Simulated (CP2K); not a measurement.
# H6Si2 (disilane): Pade/SZV-MOLOPT-SR-GTH (core potential)

We compute the energy of H6Si2 (disilane). 

Program for the calculation: CP2K 2026.2.

**1. The structure to begin with**

H6Si2 has 8 atoms, charge 0, and is taken as a singlet. SMILES: `[SiH3][SiH3]`. The start is not the relaxed shape.

Bond lengths: Si1–Si2 2.338 Å, Si1–H3 1.488 Å, Si1–H4 1.488 Å, Si2–H6 1.488 Å, Si2–H7 1.488 Å, Si2–H8 1.488 Å. Angles: Si1–Si2–H6 110.3°, Si1–Si2–H7 110.3°, Si1–Si2–H8 110.3°, Si2–Si1–H3 110.3°, Si2–Si1–H4 110.3°, H6–Si2–H7 108.7°, H6–Si2–H8 108.7°, H7–Si2–H8 108.7°, H3–Si1–H4 108.7°. A long contact: Si1–H5 1.934 Å.

**2. A single-point energy at Pade/SZV-MOLOPT-SR-GTH (core potential)**

File mol.inp:

```
&GLOBAL
   PROJECT mol
   RUN_TYPE ENERGY
   PRINT_LEVEL MEDIUM
&END GLOBAL

&FORCE_EVAL
   METHOD QUICKSTEP
   &DFT
      BASIS_SET_FILE_NAME BASIS_MOLOPT
      POTENTIAL_FILE_NAME GTH_POTENTIALS
      &QS
         METHOD GPW
         EPS_DEFAULT 1.0E-10
      &END QS
      &MGRID
         CUTOFF 400
         REL_CUTOFF 50
         NGRIDS 4
      &END MGRID
      &POISSON
         PERIODIC NONE
         POISSON_SOLVER MULTIPOLE
      &END POISSON
      &SCF
         SCF_GUESS ATOMIC
         EPS_SCF 1.0E-06
         MAX_SCF 100
         ADDED_MOS 3
         &DIAGONALIZATION
            ALGORITHM STANDARD
         &END DIAGONALIZATION
         &MIXING
            METHOD DIRECT_P_MIXING
            ALPHA 0.4
         &END MIXING
      &END SCF
      &XC
         &XC_FUNCTIONAL PADE
         &END XC_FUNCTIONAL
      &END XC
      &PRINT
         &MOMENTS
            PERIODIC F
            REFERENCE COM
            MAX_MOMENT 1
         &END MOMENTS
         &MO ON
            ENERGIES T
            OCCUPATION_NUMBERS T
            NDIGITS 6
            &EACH
               QS_SCF 0
            &END EACH
            ADD_LAST NUMERIC
         &END MO
         &HIRSHFELD OFF
         &END HIRSHFELD
      &END PRINT
   &END DFT
   &SUBSYS
      &CELL
         ABC 9.7 10.7 10.6
         PERIODIC NONE
      &END CELL
      &COORD
         Si     4.629579     5.672310     4.302900
         Si     5.333579     4.677710     6.298800
         H      5.803979     6.130310     3.512900
         H      3.857179     4.698210     3.485900
         H      3.501821     7.198390     4.676003
         H      6.109079     5.650710     7.114100
         H      6.198179     3.501610     6.011800
         H      4.159079     4.222910     7.090400
      &END COORD
      &KIND Si
         BASIS_SET SZV-MOLOPT-SR-GTH-q4
         POTENTIAL GTH-PADE-q4
      &END KIND
      &KIND H
         BASIS_SET SZV-MOLOPT-SR-GTH-q1
         POTENTIAL GTH-PADE-q1
      &END KIND
   &END SUBSYS
&END FORCE_EVAL
```

The run is started by

```sh
$ OMP_NUM_THREADS=1 cp2k.psmp -i mol.inp -o mol.out
```

What it wrote:

```text
CP2K| version string:                                       CP2K version 2026.2
 CP2K| Input file name                                                   mol.inp

 GLOBAL| Basis set file name                                        BASIS_MOLOPT
 GLOBAL| Potential file name                                      GTH_POTENTIALS
 GLOBAL| Coordinate file name                                      __STD_INPUT__
 GLOBAL| Method name                                                        CP2K
 GLOBAL| Project name                                                        mol
 GLOBAL| Run type                                                         ENERGY
 GLOBAL| FFT library                                                       FFTW3
 GLOBAL| Diagonalization library                                       ScaLAPACK
 GLOBAL| Global print level                                               MEDIUM
 GLOBAL| Total number of message passing processes                             1
 GLOBAL| Number of threads for this process                                    1
 GLOBAL| CPU model name                                                  UNKNOWN

 CELL| Volume [angstrom^3]:                                          1100.174000
 CELL| Vector a [angstrom]:       9.700     0.000     0.000   |a| =     9.700000
 CELL| Vector b [angstrom]:       0.000    10.700     0.000   |b| =    10.700000
 CELL| Vector c [angstrom]:       0.000     0.000    10.600   |c| =    10.600000
 CELL| Angle (b,c), alpha [degree]:                                    90.000000
 CELL| Angle (a,c), beta  [degree]:                                    90.000000
 CELL| Angle (a,b), gamma [degree]:                                    90.000000
 CELL| Numerically orthorhombic:                                             YES
 CELL| Periodicity                                                          NONE

[... 188 lines left out ...]
                  Iteration          Convergence                     Energy [au]
[... 5 lines left out ...]
                                     Kinetic Energy ::            1.666367250268
[... 3 lines left out ...]
                                          XC Energy ::           -1.048484891933
[... 2 lines left out ...]
                       Local Pseudopotential Energy ::           -8.326318978193
[... 25 lines left out ...]
 Energy components [Hartree]           Total Energy ::           -0.372474116344
[... 2 lines left out ...]
                                   Potential Energy ::           -1.168420232963
[... 3 lines left out ...]
                                     Coulomb Energy ::            0.394487272483
[... 2 lines left out ...]
                    Nonlocal Pseudopotential Energy ::            0.000000000000
[... 24 lines left out ...]
  Decoupling Energy:                                              -0.0000030794
[... 5 lines left out ...]
  Decoupling Energy:                                              -0.0000020734
[... 5 lines left out ...]
  Decoupling Energy:                                              -0.0000018962
[... 6 lines left out ...]
  *** SCF run converged in    10 steps ***
[... 10 lines left out ...]
  Exchange-correlation energy:                                 -4.25965749762231
[... 33 lines left out ...]
  Dipole moment [Debye]
[... 4 lines left out ...]
 MEMORY| Estimated peak process memory [MiB]                                 797

 -------------------------------------------------------------------------------
 ----                             MULTIGRID INFO                            ----
 -------------------------------------------------------------------------------
 count for grid        1:            489          cutoff [a.u.]          200.00
 count for grid        2:            369          cutoff [a.u.]           66.67
 count for grid        3:            438          cutoff [a.u.]           22.22
 count for grid        4:             96          cutoff [a.u.]            7.41
 total gridlevel count  :           1392

 -------------------------------------------------------------------------------
 -                                                                             -
 -                                T I M I N G                                  -
 -                                                                             -
 -------------------------------------------------------------------------------
 SUBROUTINE                       CALLS  ASD         SELF TIME        TOTAL TIME
                                MAXIMUM       AVERAGE  MAXIMUM  AVERAGE  MAXIMUM
 CP2K                                 1  1.0    0.083    0.083    4.986    4.986
 qs_energies                          1  2.0    0.000    0.000    4.468    4.468
 scf_env_do_scf                       1  3.0    0.000    0.000    4.087    4.087
 scf_env_do_scf_inner_loop           10  4.0    0.001    0.001    4.087    4.087
 fft_wrap_pw1pw2                    106  9.2    0.002    0.002    2.913    2.913
 fft_wrap_pw1pw2_200                 43  9.9    0.045    0.045    2.639    2.639
 qs_ks_update_qs_env                 10  5.0    0.000    0.000    2.517    2.517
 rebuild_ks_matrix                   10  6.0    0.000    0.000    2.517    2.517
 qs_ks_build_kohn_sham_matrix        10  7.0    0.001    0.001    2.517    2.517
 qs_rho_update_rho_low               11  5.0    0.000    0.000    1.777    1.777
 calculate_rho_elec                  11  6.0    0.071    0.071    1.777    1.777
 density_rs2pw                       11  7.0    0.001    0.001    1.570    1.570
 fft3d_s                            107 11.1    1.516    1.516    1.522    1.522
 sum_up_and_integrate                10  8.0    0.000    0.000    1.108    1.108
 integrate_v_rspace                  10  9.0    0.000    0.000    1.088    1.088
 -------------------------------------------------------------------------------

 -------------------------------------------------------------------------------
```

Run time: 5.4 s. Hardware: 1 thread of Arm Neoverse V1, shared host; peak memory 0.78 GiB.

**3. What came out**

Level: Pade/SZV-MOLOPT-SR-GTH (core potential).

| quantity | value |
| --- | --- |
| total energy | -11.20101 Eh |
| dipole moment | 0.17 D |
| HOMO energy | -6.59 eV |
| LUMO energy | 1.49 eV |
| HOMO–LUMO gap | 8.09 eV |

What this shows: Mulliken charges run from -0.27 on Si1 to +0.11 on H5; they depend strongly on the basis.
